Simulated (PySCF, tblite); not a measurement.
# C5H5N: protonation

Aim: compute the protonation of C5H5N (`c1ccncc1`).

Programs: tblite 0.8.0 and PySCF 2.14.0, with routines of our own; each step states its level. All values are computed. Atoms count from 0.

## (1) The system as given

11 atoms, charge 0, multiplicity 1; geometry from: start built from the parent or by distance geometry.

## (2) Optimising the geometry with GFN2-xTB

The job: settings as JSON, then the geometry in Å.

```
{"job": {"kind": "relax", "xc": "GFN2-xTB", "basis": "xTB"}, "charge": 0, "multiplicity": 1}
C     -0.386700     1.088300     0.012100
C     -1.313000     0.062100    -0.194300
C     -0.756800    -1.228000    -0.180400
N      0.532000    -1.467600    -0.045600
C      1.426700    -0.498400     0.171000
C      0.942400     0.796500     0.171300
H     -0.700400     2.135700     0.034000
H     -2.343100     0.275700    -0.293600
H     -1.462600    -2.067000    -0.333300
H      2.467900    -0.741500     0.289600
H      1.604500     1.649500     0.317400
```

On the command line:

```sh
$ OMP_NUM_THREADS=1 python redox_run.py task.json out
```

One launch serves the whole session: the jobs run in the order shown.

Output:

```text
step      E/eV     max force
  0    -439.27299    1.941
  1    -439.36143    1.182
  2    -439.40359    0.736
  3    -439.43658    0.490
  4    -439.44993    0.334
  5    -439.45765    0.218
  6    -439.46227    0.199
  7    -439.46499    0.139
  8    -439.46588    0.073
  9    -439.46625    0.049
 10    -439.46649    0.050
 11    -439.46665    0.037
 12    -439.46673    0.025
 13    -439.46677    0.016
 14    -439.46679    0.013
 15    -439.46680    0.008
```

Along the way:

| step | energy from step 0 (eV) | largest force (eV/Å) |
| --- | --- | --- |
| 0 | 0.0000 | 1.9406 |
| 1 | -0.0884 | 1.1824 |
| 2 | -0.1306 | 0.7358 |
| 3 | -0.1636 | 0.4899 |
| 4 | -0.1769 | 0.3336 |
| 5 | -0.1847 | 0.2181 |
| 6 | -0.1893 | 0.1986 |
| 7 | -0.1920 | 0.1394 |
| 8 | -0.1929 | 0.0732 |
| 9 | -0.1933 | 0.0491 |
| 10 | -0.1935 | 0.0501 |
| 11 | -0.1937 | 0.0368 |
| 12 | -0.1937 | 0.0251 |
| 13 | -0.1938 | 0.0165 |
| 14 | -0.1938 | 0.0132 |
| 15 | -0.1938 | 0.0083 |

Distances of close pairs at the start and the end, largest changes first:

| bond | before (Å) | after (Å) | change (Å) |
| --- | --- | --- | --- |
| C2–H8 | 1.107 | 1.082 | -0.025 |
| C1–H7 | 1.057 | 1.079 | +0.023 |
| C1–C2 | 1.405 | 1.387 | -0.018 |
| C0–C5 | 1.370 | 1.386 | +0.016 |
| N3–C4 | 1.337 | 1.322 | -0.015 |
| C0–H6 | 1.094 | 1.081 | -0.013 |
| C0–C1 | 1.398 | 1.386 | -0.012 |
| C5–H10 | 1.090 | 1.079 | -0.011 |

The next job starts from the end point, and lists it.

## (3) Infrared spectrum with GFN2-xTB

The job: settings as JSON, then the geometry in Å.

```
{"job": {"kind": "ir", "xc": "GFN2-xTB", "basis": "xTB"}, "charge": 0, "multiplicity": 1}
C     -0.389957     1.121585     0.012627
C     -1.271903     0.068891    -0.172929
C     -0.760042    -1.220054    -0.187163
N      0.523067    -1.495177    -0.030431
C      1.358306    -0.486916     0.149257
C      0.956939     0.840291     0.178442
H     -0.745697     2.142045     0.028147
H     -2.329293     0.242406    -0.302493
H     -1.405563    -2.077079    -0.330231
H      2.397871    -0.760673     0.275689
H      1.677121     1.630023     0.327159
```

Output:

```text
mode    cm-1     km/mol
  1     326.4      0.00
  2     375.6      3.50
  3     581.2      3.86
  4     616.9      0.58
  5     687.3     16.42
  6     720.4      6.51
  7     892.1      0.00
  8     912.5      0.57
  9     925.6      0.00
 10     937.3      0.02
 11     986.1     11.91
 12    1081.3      1.04
 13    1098.4      1.16
 14    1101.6      3.42
 15    1165.5      0.01
 16    1207.9      2.09
 17    1275.3      1.45
 18    1284.5      1.44
 19    1410.0      7.15
 20    1450.0      7.02
 21    1574.6      9.08
 22    1582.9     45.15
 23    3055.6     25.18
 24    3056.1     34.82
 25    3069.6     22.03
 26    3090.1     64.93
 27    3093.7     26.74
ZPE 224.651  H(298)-E 238.937  G(298)-E 154.086 kJ/mol  S 284.59 J/(mol K)
```

Which atoms move in the most intense modes:

| cm⁻¹ | km/mol | atoms |
| --- | --- | --- |
| 687 | 16.4 | N3 16 %, C5 14 %, C1 14 %, H9 11 % |
| 986 | 11.9 | N3 23 %, C0 15 %, C1 15 %, C5 15 % |
| 1583 | 45.1 | C4 22 %, C2 21 %, C1 20 %, C5 20 % |
| 3056 | 25.2 | H8 74 %, H9 17 % |
| 3056 | 34.8 | H9 74 %, H8 17 % |
| 3070 | 22.0 | H6 79 % |
| 3090 | 64.9 | H7 67 %, H10 22 % |
| 3094 | 26.7 | H10 63 %, H7 16 %, H6 11 % |

## (4) Relaxing the molecule at PBE0-D3(BJ)/def2-SVP

Settings changed since step 3:

```diff
@@ -1,2 +1,2 @@
-{"job": {"kind": "ir", "xc": "GFN2-xTB", "basis": "xTB"}, "charge": 0, "multiplicity": 1}
+{"job": {"xc": "PBE0", "basis": "def2-SVP", "d3": "d3bj", "grid": 1, "kind": "geom"}, "charge": 0, "multiplicity": 1}
 C     -0.389957     1.121585     0.012627
```

Output:

```text
step   0  E = -247.81809009  max force = 0.010350
step   1  E = -247.81918827  max force = 0.001443
step   2  E = -247.81919435  max force = 0.000091
optimisation converged
```

Run time: 11 s. Hardware: 1 thread of Arm Neoverse V1, shared host; peak memory 0.46 GiB.

The steps of the relaxation:

| step | energy from step 0 (eV) | largest force component (eV/Å) |
| --- | --- | --- |
| 0 | 0.0000 | 0.5322 |
| 1 | -0.0299 | 0.0742 |
| 2 | -0.0300 | 0.0047 |

Distances of close pairs at the start and the end, largest changes first:

| bond | before (Å) | after (Å) | change (Å) |
| --- | --- | --- | --- |
| C4–H9 | 1.082 | 1.096 | +0.014 |
| C2–H8 | 1.082 | 1.096 | +0.014 |
| C5–H10 | 1.079 | 1.092 | +0.013 |
| C1–H7 | 1.079 | 1.092 | +0.013 |
| C0–H6 | 1.081 | 1.093 | +0.012 |
| N3–C4 | 1.322 | 1.331 | +0.009 |
| C2–N3 | 1.322 | 1.331 | +0.009 |
| C4–C5 | 1.387 | 1.395 | +0.008 |

The end geometry stands in the next job.

| at the end point | value |
| --- | --- |
| point group (found at 0.08 Å tolerance) | C2v |
| rotational constants (GHz, main isotopes) | 6.051, 5.837, 2.971 |
| dipole moment (D) | 2.17 |

## (5) Single point (C₅H₅N): PBE0-D3(BJ)/def2-TZVP

Geometry: PBE0-D3(BJ)/def2-SVP.

The job: settings as JSON, then the geometry in Å.

```
{"job": {"kind": "sp", "xc": "PBE0", "basis": "def2-TZVP", "d3": "d3bj", "grid": 2}, "charge": 0, "multiplicity": 1}
C     -0.393772     1.126094     0.013397
C     -1.276421     0.065066    -0.173029
C     -0.760850    -1.231395    -0.185731
N      0.530741    -1.510024    -0.029030
C      1.367000    -0.490473     0.148674
C      0.959952     0.843837     0.178316
H     -0.755395     2.157389     0.030086
H     -2.346994     0.234786    -0.306862
H     -1.430554    -2.087438    -0.330563
H      2.425966    -0.744870     0.275708
H      1.691521     1.640866     0.327897
```

Output:

```text
coarse grid: 9592 points
cycle   1  E = -248.0719527125  dE =  9.632e-01  |g| = 3.172e-01  |ddm| = 2.732e+00
cycle   2  E = -248.0674832407  dE =  4.469e-03  |g| = 3.663e-01  |ddm| = 8.816e-01
cycle   3  E = -248.0981771766  dE = -3.069e-02  |g| = 7.146e-02  |ddm| = 5.229e-01
cycle   4  E = -248.0988232629  dE = -6.461e-04  |g| = 4.104e-02  |ddm| = 7.367e-02
cycle   5  E = -248.0992049906  dE = -3.817e-04  |g| = 9.783e-03  |ddm| = 4.049e-02
cycle   6  E = -248.0992285860  dE = -2.360e-05  |g| = 3.613e-03  |ddm| = 1.221e-02
cycle   7  E = -248.0992318713  dE = -3.285e-06  |g| = 3.557e-04  |ddm| = 2.715e-03
final grid: 93896 points
cycle   8  E = -248.0837194682  dE = -4.768e-05  |g| = 6.295e-03  |ddm| = 6.230e-02
cycle   9  E = -248.0837175673  dE =  1.901e-06  |g| = 6.836e-03  |ddm| = 1.490e-02
cycle  10  E = -248.0837290360  dE = -1.147e-05  |g| = 1.095e-03  |ddm| = 7.914e-03
cycle  11  E = -248.0837292613  dE = -2.254e-07  |g| = 4.994e-04  |ddm| = 1.269e-03
cycle  12  E = -248.0837293206  dE = -5.930e-08  |g| = 6.286e-05  |ddm| = 4.609e-04
cycle  13  E = -248.0837293212  dE = -5.666e-10  |g| = 3.753e-05  |ddm| = 7.343e-05
converged SCF energy = -248.0837293212
```

It took 13 s on 1 thread of Arm Neoverse V1, shared host; peak memory 0.65 GiB.

The fields below are evaluated on a grid from the run's orbitals.

Frontier orbitals at PBE0/def2-TZVP, with the share of their density that lies nearest to each atom:

| orbital | energy (eV) | lies on |
| --- | --- | --- |
| HOMO | -7.40 | N3 64 %; 4 C atoms about 6 % each |
| LUMO | -0.83 | C0 25 %; N3 24 %; 4 C atoms about 9 % each |

ELF in a plane through or near 11 of the atoms.

Values, 10 rows by 14 columns:
```
0.00 0.00 0.00 0.00 0.00 0.00 0.00 0.00 0.00 0.00 0.00 0.00 0.00 0.00
0.00 0.00 0.00 0.00 0.00 0.00 0.02 0.03 0.00 0.00 0.00 0.00 0.00 0.00
0.00 0.00 0.00 0.15 0.09 0.02 0.81 0.91 0.16 0.01 0.22 0.03 0.00 0.00
0.00 0.00 0.69 0.99 1.00 0.41 0.75 0.47 0.38 0.82 1.00 0.96 0.02 0.00
0.00 0.00 0.05 0.52 0.75 0.44 0.63 0.58 0.39 0.29 0.72 0.26 0.00 0.00
0.00 0.00 0.10 0.50 0.65 0.42 0.50 0.31 0.20 0.34 0.63 0.32 0.00 0.00
0.00 0.00 0.84 0.99 0.99 0.56 0.65 0.51 0.67 0.80 1.00 0.97 0.06 0.00
0.00 0.00 0.02 0.33 0.13 0.04 0.96 1.00 0.38 0.01 0.35 0.10 0.00 0.00
0.00 0.00 0.00 0.00 0.00 0.02 0.87 0.95 0.29 0.00 0.00 0.00 0.00 0.00
0.00 0.00 0.00 0.00 0.00 0.00 0.00 0.00 0.00 0.00 0.00 0.00 0.00 0.00
```
The map spans 9.5 Å across and 9.8 Å up, centred on the molecule. Atoms in the plane (x, y in Å): C0 (0.0, -1.2), C1 (1.2, -0.5), C2 (1.1, 0.9), N3 (0.0, 1.6), C4 (-1.1, 0.9), C5 (-1.2, -0.5), H6 (0.0, -2.3), H7 (2.2, -1.0), H8 (2.1, 1.5), H9 (-2.1, 1.5), H10 (-2.2, -1.0).

log10 of the density (e/Å³) in the same plane.

Ten even steps from '0' (-4.0) to '9' (1.3):
```
0000000000000000000000000000
0000000000000000000000000000
0000000000112222110000000000
0000011122234444322211100000
0000122333445555443332210000
0001334555567777655554331000
0012345777678888767775432100
0012345778888888888775432100
0012345678997777998765432100
0001334567887667887654331000
0012345678987667898765432100
0012456788888888888876542100
0012456777778997777776542100
0011344555567777655554431100
0001223344456776544433221000
0000011122345665432211100000
0000000001234444321000000000
0000000000112222110000000000
0000000000000110000000000000
0000000000000000000000000000
```
The map spans 9.5 Å across and 9.8 Å up, centred on the molecule. Atoms in the plane (x, y in Å): C0 (0.0, -1.2), C1 (1.2, -0.5), C2 (1.1, 0.9), N3 (0.0, 1.6), C4 (-1.1, 0.9), C5 (-1.2, -0.5), H6 (0.0, -2.3), H7 (2.2, -1.0), H8 (2.1, 1.5), H9 (-2.1, 1.5), H10 (-2.2, -1.0).

On the surface of density 0.002 e/bohr³ the electrostatic potential runs from -1.71 V near N3 to 1.15 V near H6.

## (6) Optimising the geometry with GFN2-xTB

This step treats C5H6N+, `c1cc[nH+]cc1`.

The job: settings as JSON, then the geometry in Å.

```
{"job": {"kind": "relax", "xc": "GFN2-xTB", "basis": "xTB"}, "charge": 1, "multiplicity": 1}
C     -0.377500     1.120000     0.008100
C     -1.287200     0.073700    -0.196000
C     -0.743400    -1.239000    -0.182500
N      0.528200    -1.495400    -0.049600
C      1.363800    -0.494300     0.160000
C      0.949000     0.842100     0.169500
H     -0.755000     2.163200     0.019100
H     -2.335500     0.243800    -0.301800
H     -1.421500    -2.094300    -0.331800
H      2.416600    -0.747500     0.281000
H      1.684600     1.636900     0.321000
H      0.926700    -2.466900    -0.152700
```

Output:

```text
step      E/eV     max force
  0    -441.86858    3.166
  1    -441.98418    1.725
  2    -442.03393    0.638
  3    -442.05366    0.519
  4    -442.06886    0.309
  5    -442.07285    0.151
  6    -442.07469    0.133
  7    -442.07640    0.114
  8    -442.07727    0.081
  9    -442.07764    0.055
 10    -442.07797    0.055
 11    -442.07844    0.074
 12    -442.07891    0.066
 13    -442.07920    0.036
 14    -442.07934    0.028
 15    -442.07943    0.027
 16    -442.07950    0.025
 17    -442.07958    0.022
 18    -442.07966    0.027
 19    -442.07974    0.029
 20    -442.07979    0.019
 21    -442.07982    0.016
 22    -442.07984    0.013
 23    -442.07986    0.018
 24    -442.07990    0.022
 25    -442.07991    0.013
 26    -442.07992    0.004
```

The steps of the relaxation:

| step | energy from step 0 (eV) | largest force (eV/Å) |
| --- | --- | --- |
| 0 | 0.0000 | 3.1663 |
| 1 | -0.1156 | 1.7254 |
| 2 | -0.1653 | 0.6382 |
| 3 | -0.1851 | 0.5194 |
| 4 | -0.2003 | 0.3094 |
| 5 | -0.2043 | 0.1507 |
| 6 | -0.2061 | 0.1329 |
| 7 | -0.2078 | 0.1138 |
| 8 | -0.2087 | 0.0814 |
| 9 | -0.2091 | 0.0550 |
| 10 | -0.2094 | 0.0552 |
| 11 | -0.2099 | 0.0743 |
| 12 | -0.2103 | 0.0657 |
| 13 | -0.2106 | 0.0364 |
| 14 | -0.2108 | 0.0284 |
| 15 | -0.2108 | 0.0271 |
| 16 | -0.2109 | 0.0250 |
| 17 | -0.2110 | 0.0223 |
| 18 | -0.2111 | 0.0269 |
| 19 | -0.2112 | 0.0293 |
| 20 | -0.2112 | 0.0187 |
| 21 | -0.2112 | 0.0163 |
| 22 | -0.2113 | 0.0127 |
| 23 | -0.2113 | 0.0180 |
| 24 | -0.2113 | 0.0217 |
| 25 | -0.2113 | 0.0126 |
| 26 | -0.2113 | 0.0036 |

Close pairs (by a distance rule), those that changed most:

| bond | before (Å) | after (Å) | change (Å) |
| --- | --- | --- | --- |
| C1–C2 | 1.421 | 1.381 | -0.040 |
| N3–H11 | 1.055 | 1.019 | -0.036 |
| C2–N3 | 1.304 | 1.337 | +0.033 |
| C0–H6 | 1.109 | 1.080 | -0.030 |
| C0–C5 | 1.365 | 1.391 | +0.026 |
| C2–H8 | 1.102 | 1.080 | -0.021 |
| C4–C5 | 1.399 | 1.381 | -0.019 |
| N3–C4 | 1.321 | 1.337 | +0.016 |

The final coordinates are the input of the step that follows.

## (7) Vibrational analysis with GFN2-xTB

The job: settings as JSON, then the geometry in Å.

```
{"job": {"kind": "ir", "xc": "GFN2-xTB", "basis": "xTB"}, "charge": 1, "multiplicity": 1}
C     -0.385088     1.104699     0.012183
C     -1.271672     0.050534    -0.182583
C     -0.783659    -1.240532    -0.211302
N      0.524989    -1.462712    -0.052931
C      1.404250    -0.473672     0.136096
C      0.970402     0.836405     0.173520
H     -0.746127     2.121761     0.037361
H     -2.327644     0.228859    -0.310519
H     -1.427210    -2.095264    -0.360172
H      2.444661    -0.738706     0.254701
H      1.680630     1.633593     0.326171
H      0.865200    -2.422685    -0.078247
```

Output:

```text
mode    cm-1     km/mol
  1     341.5      2.65
  2     360.2      0.00
  3     578.5      0.16
  4     599.1      0.03
  5     655.1     32.16
  6     714.9    122.08
  7     841.1     17.27
  8     878.2      0.00
  9     917.7      1.11
 10     934.1      0.01
 11     951.9      0.40
 12     972.0      1.25
 13    1067.8      6.58
 14    1079.3      5.59
 15    1082.4      9.55
 16    1158.2      0.25
 17    1185.2      0.41
 18    1230.1      0.02
 19    1273.6      4.63
 20    1335.8     10.14
 21    1416.2      0.55
 22    1448.1     45.16
 23    1562.1      2.18
 24    1571.8     48.89
 25    3094.5      9.33
 26    3095.4      9.32
 27    3102.7      4.71
 28    3116.5     18.90
 29    3119.2      6.43
 30    3319.3    107.08
ZPE 257.214  H(298)-E 271.800  G(298)-E 186.382 kJ/mol  S 286.49 J/(mol K)
```

Which atoms move in the most intense modes:

| cm⁻¹ | km/mol | atoms |
| --- | --- | --- |
| 655 | 32.2 | N3 19 %, C1 12 %, C5 12 %, H9 10 % |
| 715 | 122.1 | H11 25 %, H10 16 %, H7 16 % |
| 841 | 17.3 | H11 57 %, N3 15 % |
| 1336 | 10.1 | N3 24 %, C0 17 %, C4 15 %, C2 15 % |
| 1448 | 45.2 | H11 14 %, C4 13 %, C2 13 %, C1 11 % |
| 1572 | 48.9 | C4 22 %, C2 22 %, C1 22 %, C5 21 % |
| 3116 | 18.9 | H10 45 %, H7 43 % |
| 3319 | 107.1 | H11 93 % |

## (8) Geometry optimisation at PBE0-D3(BJ)/def2-SVP

This step treats C5H6N+, `c1cc[nH+]cc1`.

Settings changed since step 7:

```diff
@@ -1,2 +1,2 @@
-{"job": {"kind": "ir", "xc": "GFN2-xTB", "basis": "xTB"}, "charge": 1, "multiplicity": 1}
+{"job": {"xc": "PBE0", "basis": "def2-SVP", "d3": "d3bj", "grid": 1, "kind": "geom"}, "charge": 1, "multiplicity": 1}
 C     -0.385088     1.104699     0.012183
```

Output:

```text
step   0  E = -248.19008432  max force = 0.009189
step   1  E = -248.19098764  max force = 0.002071
step   2  E = -248.19100077  max force = 0.000066
optimisation converged
```

Run time: 12 s. Hardware: 1 thread of Arm Neoverse V1, shared host; peak memory 0.48 GiB.

Relaxation path:

| step | energy from step 0 (eV) | largest force component (eV/Å) |
| --- | --- | --- |
| 0 | 0.0000 | 0.4725 |
| 1 | -0.0246 | 0.1065 |
| 2 | -0.0249 | 0.0034 |

Close pairs (by a distance rule), those that changed most:

| bond | before (Å) | after (Å) | change (Å) |
| --- | --- | --- | --- |
| C0–H6 | 1.080 | 1.093 | +0.013 |
| C5–H10 | 1.079 | 1.091 | +0.013 |
| C1–H7 | 1.079 | 1.091 | +0.013 |
| C4–H9 | 1.080 | 1.092 | +0.011 |
| C2–H8 | 1.080 | 1.092 | +0.011 |
| N3–C4 | 1.337 | 1.345 | +0.008 |
| C2–N3 | 1.337 | 1.345 | +0.008 |
| C0–C1 | 1.391 | 1.397 | +0.006 |

The final coordinates are the input of the step that follows.

| at the end point | value |
| --- | --- |
| point group (found at 0.08 Å tolerance) | C2v |
| rotational constants (GHz, main isotopes) | 5.809, 5.680, 2.872 |

## (9) Single point (C5H6N+): PBE0-D3(BJ)/def2-TZVP

Geometry: PBE0-D3(BJ)/def2-SVP.

The job: settings as JSON, then the geometry in Å.

```
{"job": {"kind": "sp", "xc": "PBE0", "basis": "def2-TZVP", "d3": "d3bj", "grid": 2}, "charge": 1, "multiplicity": 1}
C     -0.384428     1.105021     0.008382
C     -1.280718     0.051351    -0.184110
C     -0.795960    -1.243399    -0.209808
N      0.522301    -1.456687    -0.049394
C      1.415352    -0.468421     0.137984
C      0.977637     0.842848     0.171043
H     -0.749058     2.135094     0.032011
H     -2.349608     0.228385    -0.313866
H     -1.426292    -2.122725    -0.355080
H      2.460452    -0.760634     0.256413
H      1.699131     1.647237     0.323136
H      0.862705    -2.418298    -0.071228
```

Output:

```text
coarse grid: 10216 points
cycle   1  E = -248.4400951616  dE =  1.293e+00  |g| = 3.221e-01  |ddm| = 2.737e+00
cycle   2  E = -248.3885390358  dE =  5.156e-02  |g| = 5.553e-01  |ddm| = 6.875e-01
cycle   3  E = -248.4698877311  dE = -8.135e-02  |g| = 4.843e-02  |ddm| = 4.017e-01
cycle   4  E = -248.4701597285  dE = -2.720e-04  |g| = 3.386e-02  |ddm| = 5.368e-02
cycle   5  E = -248.4704230089  dE = -2.633e-04  |g| = 5.084e-03  |ddm| = 2.119e-02
cycle   6  E = -248.4704299519  dE = -6.943e-06  |g| = 1.197e-03  |ddm| = 5.492e-03
final grid: 99264 points
cycle   7  E = -248.4536146162  dE = -5.524e-05  |g| = 5.666e-03  |ddm| = 6.314e-02
cycle   8  E = -248.4536135011  dE =  1.115e-06  |g| = 6.045e-03  |ddm| = 7.246e-03
cycle   9  E = -248.4536217496  dE = -8.248e-06  |g| = 1.329e-03  |ddm| = 3.752e-03
cycle  10  E = -248.4536221341  dE = -3.844e-07  |g| = 4.603e-04  |ddm| = 1.087e-03
cycle  11  E = -248.4536221875  dE = -5.341e-08  |g| = 6.394e-05  |ddm| = 3.385e-04
cycle  12  E = -248.4536221880  dE = -5.499e-10  |g| = 3.843e-05  |ddm| = 5.862e-05
converged SCF energy = -248.4536221880
```

It took 9.3 s on 1 thread of Arm Neoverse V1, shared host; peak memory 0.67 GiB.

## (10) Protonation: PBE0-D3(BJ)/def2-TZVP

This step combines the energies above: geometries from PBE0-D3(BJ)/def2-SVP, zero-point and thermal terms from GFN2-xTB.

The job: settings as JSON, then the geometry in Å.

```
{"job": {"kind": "pa", "geom": {"xc": "PBE0", "basis": "def2-SVP", "d3": "d3bj", "grid": 1}, "level": {"xc": "PBE0", "basis": "def2-TZVP", "d3": "d3bj"}}, "charge": 0, "multiplicity": 1}
C     -0.393772     1.126094     0.013397
C     -1.276421     0.065066    -0.173029
C     -0.760850    -1.231395    -0.185731
N      0.530741    -1.510024    -0.029030
C      1.367000    -0.490473     0.148674
C      0.959952     0.843837     0.178316
H     -0.755395     2.157389     0.030086
H     -2.346994     0.234786    -0.306862
H     -1.430554    -2.087438    -0.330563
H      2.425966    -0.744870     0.275708
H      1.691521     1.640866     0.327897
```

Output (the driver's rows laid out field by field):

```text
protonation site by site, PBE0-D3(BJ)/def2-TZVP // PBE0-D3(BJ)/def2-SVP

row 1
  formula                 C5H6N
  charge                  1
  multiplicity            1
  smiles                  c1cc[nH+]cc1
  kept                    yes
  pieces                  1
  point_group             C2v
  atom                    3
  element                 N
  electronic              971.15
  enthalpy                944.49
  free_energy             912.56
  share_gas               1.0
```

Run time: 48 s. Hardware: 1 thread of Arm Neoverse V1, shared host; peak memory 0.67 GiB.

Energy given off on adding a proton (kJ/mol, gas phase, 298 K for the thermal columns):

| site | product | electronic | enthalpy | free energy |
| --- | --- | --- | --- | --- |
| N3 | c1cc[nH+]cc1 | 971.1 | 944.5 | 912.6 |

## (11) Single point (C5H5N): TPSSh-D3(BJ)/def2-TZVP

Geometry: PBE0-D3(BJ)/def2-SVP.

Settings changed since step 10:

```diff
@@ -1,2 +1,2 @@
-{"job": {"kind": "pa", "geom": {"xc": "PBE0", "basis": "def2-SVP", "d3": "d3bj", "grid": 1}, "level": {"xc": "PBE0", "basis": "def2-TZVP", "d3": "d3bj"}}, "charge": 0, "multiplicity": 1}
+{"job": {"kind": "sp", "xc": "TPSSh", "basis": "def2-TZVP", "d3": "d3bj", "grid": 3}, "charge": 0, "multiplicity": 1}
 C     -0.393772     1.126094     0.013397
```

Output:

```text
coarse grid: 43384 points
cycle   1  E = -248.3661758244  dE =  8.302e-01  |g| = 3.668e-01  |ddm| = 2.755e+00
cycle   2  E = -248.3475400859  dE =  1.864e-02  |g| = 4.676e-01  |ddm| = 1.245e+00
cycle   3  E = -248.3998095344  dE = -5.227e-02  |g| = 9.857e-02  |ddm| = 8.625e-01
cycle   4  E = -248.4011747470  dE = -1.365e-03  |g| = 5.273e-02  |ddm| = 9.843e-02
cycle   5  E = -248.4017971245  dE = -6.224e-04  |g| = 1.594e-02  |ddm| = 6.084e-02
cycle   6  E = -248.4018607648  dE = -6.364e-05  |g| = 6.218e-03  |ddm| = 1.961e-02
cycle   7  E = -248.4018707128  dE = -9.948e-06  |g| = 3.945e-04  |ddm| = 4.433e-03
final grid: 133536 points
cycle   8  E = -248.4019244294  dE =  5.860e-08  |g| = 7.477e-04  |ddm| = 6.921e-03
cycle   9  E = -248.4019239256  dE =  5.038e-07  |g| = 1.558e-03  |ddm| = 2.185e-03
cycle  10  E = -248.4019245688  dE = -6.432e-07  |g| = 1.838e-04  |ddm| = 1.556e-03
cycle  11  E = -248.4019245770  dE = -8.204e-09  |g| = 1.211e-05  |ddm| = 1.415e-04
converged SCF energy = -248.4019245770
```

Run time: 19 s. Hardware: 1 thread of Arm Neoverse V1, shared host; peak memory 0.7 GiB.

(Part 1 of 4 ends here.)
